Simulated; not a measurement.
in.yaml

```yaml
crystal:
  periodic: [false, false, false]
  atoms:
    - {symbol: Si, position_ang: [-0.980276, 0.000000, 0.000000]}
    - {symbol: H, position_ang: [-1.475147, 1.399708, 0.000000]}
    - {symbol: H, position_ang: [-1.475147, -0.699854, 1.212183]}
    - {symbol: H, position_ang: [-1.475147, -0.699854, -1.212183]}
    - {symbol: H, position_ang: [0.796724, 0.000000, 0.000000]}
    - {symbol: N, position_ang: [2.226724, 0.000000, 0.000000]}
basis:
  gaussian: {orbitals: def2-SVP}
magnetization: {spin_polarized: true, initial_magnetization: 3}
hamiltonian: {xc: {name: r2SCAN}, pseudopotentials: {relativity: scalar}}
correlation: {method: ccsd, electrons: outside_noble_gas}
```

```sh
$ dft run in.yaml --threads 1 --pin off --events-out ev --progress --plain --max-ram 2393MiB
```

Log:

```
519 factors; integrals over basis functions are off by at most 1.2e-3 eV
mean field evaluation 1: about -9436.8309 eV, gradient 9.0e0 eV
mean field evaluation 2: about -9436.8290 eV, gradient 9.0e0 eV
mean field evaluation 4: about -9437.3921 eV, gradient 2.5e0 eV
mean field evaluation 8: about -9437.4447 eV, gradient 5.2e-2 eV
mean field evaluation 16: about -9437.4447 eV, gradient 1.8e-5 eV
mean field -9437.44470095 eV, -346.8196958302 hartree, gradient 4.8e-6 eV, S^2 3.766768; 0 other end points of the search recorded, 0 dependent functions left out
6 core orbitals not correlated: weight in the atoms' cores, before any rotation towards them, 1.000 or more for the frozen orbitals, at most 0.000 for the correlated occupied ones
reference -9414.83956033 eV, -345.9889722349 hartree; 8, 5 occupied and 38, 41 virtual orbitals, 519 factors
second order -5.78564910 eV of doubles, -0.27511221 eV of singles
cycle   1  -6.81385854 eV  change   -7.5e-1 eV  update   6.0e-2
cycle   2  -7.06604955 eV  change   -2.5e-1 eV  update   2.1e-2
cycle   3  -7.10269801 eV  change   -3.7e-2 eV  update   7.9e-3
cycle   4  -7.10435691 eV  change   -1.7e-3 eV  update   3.3e-3
cycle   5  -7.10474179 eV  change   -3.8e-4 eV  update   1.2e-3
cycle   6  -7.10461069 eV  change    1.3e-4 eV  update   4.6e-4
cycle   7  -7.10458264 eV  change    2.8e-5 eV  update   1.7e-4
cycle   8  -7.10461977 eV  change   -3.7e-5 eV  update   6.8e-5
cycle   9  -7.10461137 eV  change    8.4e-6 eV  update   2.4e-5
cycle  10  -7.10460878 eV  change    2.6e-6 eV  update   7.4e-6
Total energy: -9421.94416912 eV, -346.2500617920 hartree
Relativity: scalar
```

Ran on 1 thread of INTEL XEON PLATINUM 8581C, shared host: 1.9 s wall, 0.18 GiB peak host memory.

Hardware used: one thread of Intel Xeon Platinum 8581C. The machine was shared, and the program was a development build.
